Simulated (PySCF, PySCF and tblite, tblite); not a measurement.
# C₄H₅F: conformers and averaged spectra, part 2 of 2

PySCF and tblite. Atoms count from 0. Earlier steps stand in the parts before.

### 8 Single-point energy, conformer 2: PBE0/def2-TZVP

Job settings and geometry (Å):

```
{"job": {"xc": "PBE0", "basis": "def2-TZVP", "kind": "sp"}, "charge": 0, "multiplicity": 1}
C      2.183946    -0.218075    -0.722171
C      1.119288     0.189075    -0.315316
C     -0.170719     0.668267     0.162155
C     -1.231631    -0.414469     0.257855
F     -0.868462    -1.359295     1.176640
H      3.130524    -0.580491    -1.077731
H     -0.047478     1.132589     1.155371
H     -0.542952     1.460951    -0.509763
H     -2.191255     0.032925     0.569841
H     -1.372378    -0.906823    -0.719409
```

What it wrote:

```text
coarse grid: 8536 points
cycle   1  E = -254.9598427135  dE =  5.066e-01  |g| = 5.342e-01  |ddm| = 2.865e+00
cycle   2  E = -254.9295955329  dE =  3.025e-02  |g| = 7.133e-01  |ddm| = 1.379e+00
cycle   3  E = -255.0134595045  dE = -8.386e-02  |g| = 9.247e-02  |ddm| = 8.769e-01
cycle   4  E = -255.0146701822  dE = -1.211e-03  |g| = 4.622e-02  |ddm| = 9.671e-02
cycle   5  E = -255.0150764379  dE = -4.063e-04  |g| = 2.277e-02  |ddm| = 3.968e-02
cycle   6  E = -255.0151969613  dE = -1.205e-04  |g| = 3.106e-03  |ddm| = 1.505e-02
cycle   7  E = -255.0151992697  dE = -2.308e-06  |g| = 3.637e-04  |ddm| = 3.365e-03
final grid: 83296 points
cycle   8  E = -255.0101278717  dE = -4.943e-05  |g| = 5.647e-03  |ddm| = 9.459e-02
cycle   9  E = -255.0101262143  dE =  1.657e-06  |g| = 6.392e-03  |ddm| = 1.020e-02
cycle  10  E = -255.0101349540  dE = -8.740e-06  |g| = 1.534e-03  |ddm| = 5.374e-03
cycle  11  E = -255.0101354026  dE = -4.486e-07  |g| = 4.908e-04  |ddm| = 1.336e-03
cycle  12  E = -255.0101354542  dE = -5.163e-08  |g| = 1.939e-04  |ddm| = 3.911e-04
cycle  13  E = -255.0101354616  dE = -7.316e-09  |g| = 2.306e-05  |ddm| = 1.572e-04
cycle  14  E = -255.0101354616  dE = -9.396e-11  |g| = 6.137e-06  |ddm| = 3.648e-05
converged SCF energy = -255.0101354616
```

Wall time 5.3 s (1 thread of Arm Neoverse V1, shared host); peak memory 0.75 GiB.

In short: HOMO -7.83 eV, LUMO 0.72 eV; dipole 1.88 D.

### 9 Couplings, conformer 1: B3LYP/pcJ-1+pcSseg-1

Job settings and geometry (Å):

```
{"job": {"xc": "B3LYP", "basis": {"default": "pcSseg-1", "H": "pcJ-1", "F": "pcJ-1"}, "nuclei": ["H", "F", "P", "Si", "B"], "kind": "j"}, "charge": 0, "multiplicity": 1}
C      2.307159    -0.162142    -0.138006
C      1.132247    -0.354331     0.081910
C     -0.290819    -0.542084     0.320749
C     -1.123673     0.593938    -0.254217
F     -2.449336     0.356433    -0.007922
H      3.352946    -0.004507    -0.326698
H     -0.627298    -1.492320    -0.126812
H     -0.486387    -0.616579     1.403692
H     -0.837681     1.553631     0.207936
H     -0.968274     0.672616    -1.343056
```

What it wrote:

```text
coarse grid: 8536 points
cycle   1  E = -255.0963650595  dE =  4.632e-01  |g| = 5.358e-01  |ddm| = 2.846e+00
cycle   2  E = -255.0685091992  dE =  2.786e-02  |g| = 7.166e-01  |ddm| = 1.455e+00
cycle   3  E = -255.1481430221  dE = -7.963e-02  |g| = 1.046e-01  |ddm| = 9.074e-01
cycle   4  E = -255.1497630211  dE = -1.620e-03  |g| = 5.468e-02  |ddm| = 1.185e-01
cycle   5  E = -255.1503901683  dE = -6.271e-04  |g| = 2.245e-02  |ddm| = 4.471e-02
cycle   6  E = -255.1505075701  dE = -1.174e-04  |g| = 2.638e-03  |ddm| = 1.790e-02
cycle   7  E = -255.1505092615  dE = -1.691e-06  |g| = 4.350e-04  |ddm| = 2.543e-03
final grid: 83296 points
cycle   8  E = -255.1956817808  dE = -5.641e-05  |g| = 5.552e-03  |ddm| = 1.683e-02
cycle   9  E = -255.1956761220  dE =  5.659e-06  |g| = 8.164e-03  |ddm| = 1.238e-02
cycle  10  E = -255.1956874806  dE = -1.136e-05  |g| = 1.046e-03  |ddm| = 8.118e-03
cycle  11  E = -255.1956876474  dE = -1.668e-07  |g| = 5.600e-04  |ddm| = 1.083e-03
cycle  12  E = -255.1956877178  dE = -7.047e-08  |g| = 1.826e-04  |ddm| = 4.430e-04
cycle  13  E = -255.1956877254  dE = -7.611e-09  |g| = 1.578e-05  |ddm| = 1.377e-04
cycle  14  E = -255.1956877255  dE = -4.206e-11  |g| = 5.548e-06  |ddm| = 1.464e-05
converged SCF energy = -255.1956877255

Indirect spin-spin couplings (Hz)
  i      j    bonds     total        FC       PSO       DSO        SD
  4 F    6 H    3      6.572     5.734     1.517    -0.209    -0.469
  4 F    7 H    3      6.055     5.202     1.538    -0.229    -0.457
  4 F    8 H    2     53.509    48.215     9.953    -1.453    -3.206
  4 F    9 H    2     53.486    48.206     9.942    -1.453    -3.209
  5 H    6 H    4     -4.418    -4.173     1.279    -1.525         -
  5 H    7 H    4     -4.403    -4.157     1.282    -1.527         -
  6 H    7 H    2    -18.347   -18.330     1.975    -1.991         -
  6 H    8 H    3     13.619    14.053     2.446    -2.880         -
  6 H    9 H    3      5.926     6.004     0.332    -0.410         -
  7 H    8 H    3      6.104     6.178     0.314    -0.388         -
  7 H    9 H    3     13.687    14.121     2.445    -2.880         -
  8 H    9 H    2    -10.166    -9.986     1.899    -2.079         -
```

Wall time 8.5 s (1 thread of Arm Neoverse V1, shared host); peak memory 0.64 GiB.

In short: HOMO -7.75 eV, LUMO 0.62 eV; dipole 1.22 D.

### 10 Couplings, conformer 2: B3LYP/pcJ-1+pcSseg-1

Job settings and geometry (Å):

```
{"job": {"xc": "B3LYP", "basis": {"default": "pcSseg-1", "H": "pcJ-1", "F": "pcJ-1"}, "nuclei": ["H", "F", "P", "Si", "B"], "kind": "j"}, "charge": 0, "multiplicity": 1}
C      2.183946    -0.218075    -0.722171
C      1.119288     0.189075    -0.315316
C     -0.170719     0.668267     0.162155
C     -1.231631    -0.414469     0.257855
F     -0.868462    -1.359295     1.176640
H      3.130524    -0.580491    -1.077731
H     -0.047478     1.132589     1.155371
H     -0.542952     1.460951    -0.509763
H     -2.191255     0.032925     0.569841
H     -1.372378    -0.906823    -0.719409
```

What it wrote:

```text
coarse grid: 8536 points
cycle   1  E = -255.0915230026  dE =  4.713e-01  |g| = 5.508e-01  |ddm| = 2.871e+00
cycle   2  E = -255.0559481099  dE =  3.557e-02  |g| = 7.579e-01  |ddm| = 1.080e+00
cycle   3  E = -255.1479915841  dE = -9.204e-02  |g| = 1.015e-01  |ddm| = 6.239e-01
cycle   4  E = -255.1494756519  dE = -1.484e-03  |g| = 5.336e-02  |ddm| = 1.021e-01
cycle   5  E = -255.1500463882  dE = -5.707e-04  |g| = 2.416e-02  |ddm| = 4.540e-02
cycle   6  E = -255.1501824055  dE = -1.360e-04  |g| = 3.061e-03  |ddm| = 1.736e-02
cycle   7  E = -255.1501846578  dE = -2.252e-06  |g| = 2.969e-04  |ddm| = 2.697e-03
final grid: 83296 points
cycle   8  E = -255.1938158966  dE = -5.473e-05  |g| = 5.240e-03  |ddm| = 1.980e-02
cycle   9  E = -255.1938115658  dE =  4.331e-06  |g| = 7.225e-03  |ddm| = 8.221e-03
cycle  10  E = -255.1938213454  dE = -9.780e-06  |g| = 1.276e-03  |ddm| = 5.043e-03
cycle  11  E = -255.1938216524  dE = -3.071e-07  |g| = 4.903e-04  |ddm| = 1.086e-03
cycle  12  E = -255.1938217030  dE = -5.058e-08  |g| = 1.980e-04  |ddm| = 4.138e-04
cycle  13  E = -255.1938217114  dE = -8.405e-09  |g| = 1.623e-05  |ddm| = 1.398e-04
cycle  14  E = -255.1938217115  dE = -4.508e-11  |g| = 5.205e-06  |ddm| = 1.731e-05
converged SCF energy = -255.1938217115

Indirect spin-spin couplings (Hz)
  i      j    bonds     total        FC       PSO       DSO        SD
  4 F    5 H    5     -0.222    -0.138     0.609    -0.722     0.029
  4 F    6 H    3     12.171    10.720     2.065    -0.240    -0.374
  4 F    7 H    3     43.274    44.938     0.610    -2.113    -0.160
  4 F    8 H    2     52.779    47.398    10.056    -1.440    -3.236
  4 F    9 H    2     54.259    49.021     9.881    -1.383    -3.259
  5 H    6 H    4     -4.127    -3.882     1.281    -1.526         -
  5 H    7 H    4     -4.402    -4.154     1.290    -1.537         -
  5 H    8 H    5     -0.226     0.010     1.112    -1.348         -
  6 H    7 H    2    -19.933   -19.897     2.035    -2.071         -
  6 H    8 H    3      5.072     5.146     0.277    -0.351         -
  6 H    9 H    3     13.837    14.274     2.442    -2.879         -
  7 H    8 H    3      2.300     2.326     0.136    -0.162         -
  7 H    9 H    3      1.498     1.564     0.406    -0.472         -
  8 H    9 H    2    -10.133    -9.920     1.954    -2.168         -
```

Wall time 8.6 s (1 thread of Arm Neoverse V1, shared host); peak memory 0.67 GiB.

In short: HOMO -7.59 eV, LUMO 0.54 eV; dipole 1.93 D.

### 11 The ensemble: properties at PBE0/pcSseg-2

Job settings and geometry (Å):

```
{"job": {"study": "conf", "smiles": "C#CCCF", "search": {"seed": 7807, "n_embed": 90, "ff_keep": 14, "window": 4.0, "nmax": 7, "temps": [150, 200, 250, 298.15, 400], "t_ref": 298.15, "order": 0.002, "geom": true}, "level": {"nmr": {"xc": "PBE0", "basis": "pcSseg-2"}, "sp": {"xc": "PBE0", "basis": "def2-TZVP"}, "j": {"xc": "B3LYP", "basis": {"default": "pcSseg-1", "H": "pcJ-1", "F": "pcJ-1"}, "nuclei": ["H", "F", "P", "Si", "B"], "top": 4}}, "kind": "conf"}, "charge": 0, "multiplicity": 1}
C      2.307159    -0.162142    -0.138006
C      1.132247    -0.354331     0.081910
C     -0.290819    -0.542084     0.320749
C     -1.123673     0.593938    -0.254217
F     -2.449336     0.356433    -0.007922
H      3.352946    -0.004507    -0.326698
H     -0.627298    -1.492320    -0.126812
H     -0.486387    -0.616579     1.403692
H     -0.837681     1.553631     0.207936
H     -0.968274     0.672616    -1.343056
```

What it wrote:

```text
conformer  sym    E(xTB)   E(DFT)   G(298.15 K)  weight  dipole/D
    1     Cs      0.000    0.000    0.000   0.7042    1.094
    2     C1      1.058    0.928    0.514   0.2958    1.878

mean shielding (ppm) by class
class atoms           150 K      200 K      250 K   298.15 K      400 K
  0 C  0            106.956    107.005     107.05    107.085    107.139
  1 C  1            100.264    100.008     99.775     99.591     99.312
  2 C  2            160.527    160.445    160.371    160.312    160.223
  3 C  3             99.178     99.182     99.186     99.189     99.193
  4 F  4            409.753    410.274    410.747    411.121    411.687
  5 H  5             29.566     29.563      29.56     29.557     29.553
  6 H  6,7           28.665     28.674     28.683     28.689     28.699
  7 H  8,9             26.9     26.898     26.896     26.894     26.891
```

The search (ETKDG and KDG, MMFF94s, GFN2-xTB) embedded 90 structures, kept 2 distinct ones after the force field and 2 after xTB; 2 were carried on (window 4.0 kcal/mol at the search's own energies). Energies: PBE0/def2-TZVP with D3(BJ).

The conformers at 298 K:

| no. | group | mirror pair | ΔE xTB | ΔE DFT | ΔG | weight (%) | μ (D) | C1–C2–C3–F4 (°) | A, B, C (GHz) |
| --- | --- | --- | --- | --- | --- | --- | --- | --- | --- |
| 1 | Cs | no | 0.00 | 0.00 | 0.00 | 70.4 | 1.09 | 180 | 27.10, 2.25, 2.13 |
| 2 | C1 | yes | 1.06 | 0.93 | 0.51 | 29.6 | 1.88 | 63 | 11.40, 3.12, 2.64 |

Energies in kcal/mol. ΔG holds xTB vibrations and rotation, symmetry numbers and mirror pairs.

Weights (%) by temperature:

| no. | 150 K | 200 K | 250 K | 298 K | 400 K |
| --- | --- | --- | --- | --- | --- |
| 1 | 91.7 | 83.6 | 76.3 | 70.4 | 61.6 |
| 2 | 8.3 | 16.4 | 23.7 | 29.6 | 38.4 |

Other ways of weighting, at the same temperature:

| scheme | 1 | 2 | mean μ (D) |
| --- | --- | --- | --- |
| DFT free energy | 70 | 30 | 1.33 |
| DFT energy, symmetry counted | 71 | 29 | 1.32 |
| DFT energy alone | 83 | 17 | 1.23 |
| xTB energy, symmetry counted | 75 | 25 | 1.29 |
| xTB free energy | 75 | 25 | 1.29 |
| lowest conformer only | 100 | 0 | 1.09 |
| equal weights | 50 | 50 | 1.49 |

Shifts against references run at the same level (¹H TMS 31.25, ¹³C TMS 184.1, ¹⁹F CFCl3 175.8 ppm of shielding), by class of atoms, at 298 K:

| atoms | environment | no. 1 | no. 2 | average |
| --- | --- | --- | --- | --- |
| C3 | sp3 CH2 bonded to F | 85.0 | 84.9 | 84.9 |
| C1 | alkyne carbon | 83.6 | 86.8 | 84.5 |
| C0 | terminal alkyne carbon | 77.2 | 76.6 | 77.0 |
| C2 | propargylic sp3 CH2 | 23.5 | 24.5 | 23.8 |
| H8, H9 | hydrogen on an sp3 CH2 bonded to F | 4.34 | 4.37 | 4.35 |
| H6, H7 | hydrogen on a propargylic sp3 CH2 | 2.59 | 2.48 | 2.56 |
| H5 | hydrogen on a terminal alkyne carbon | 1.68 | 1.72 | 1.69 |
| F4 | fluorine on an sp3 carbon | -233.4 | -239.8 | -235.3 |

Couplings (Hz, B3LYP/pcJ-1+pcSseg-1; one pair named for each class), from conformers that hold 100 % of the weight:

| pair | bonds | no. 1 | no. 2 | average |
| --- | --- | --- | --- | --- |
| F4–H8 | 2 | 53.5 | 53.5 | 53.5 |
| H6–H7 | 2 | -18.4 | -19.9 | -18.8 |
| H8–H9 | 2 | -10.2 | -10.1 | -10.2 |
| F4–H6 | 3 | 6.3 | 27.7 | 12.7 |
| H6–H8 | 3 | 13.7 | 3.3 | 10.6 |
| H6–H9 | 3 | 6.0 | 8.1 | 6.6 |
| H5–H6 | 4 | -4.4 | -4.3 | -4.4 |

Effective distances for nuclear Overhauser effects, ⟨r⁻⁶⟩^(−1/6) over all pairs of two classes (Å): H6···H8 2.65.

### 12 Outcome

What follows sums up all 2 parts.

| quantity | value |
| --- | --- |
| conformers | 2; the first in weight is no. 1 (Cs), 70 % at 298 K |
| root-mean-square dipole | 1.37 D |
| averaged ¹³C shifts (PBE0/pcSseg-2) | 84.9, 84.5, 77.0, 23.8 ppm |
| averaged ¹H shifts (PBE0/pcSseg-2) | 4.35, 2.56, 1.69 ppm |
| averaged ¹⁹F shifts (PBE0/pcSseg-2) | -235.3 ppm |

What this shows: At 298 K conformer 1 holds 70 % of the ensemble (92 % at 150 K, 62 % at 400 K). Among conformers over 5 %, C1 differs by 3.2 ppm, while the average moves by 1.0 ppm from 150 to 400 K. Among vicinal couplings, F4–H6 differs most between the conformers listed (6.3 for no. 1, 27.7 for no. 2; average 12.7 Hz).
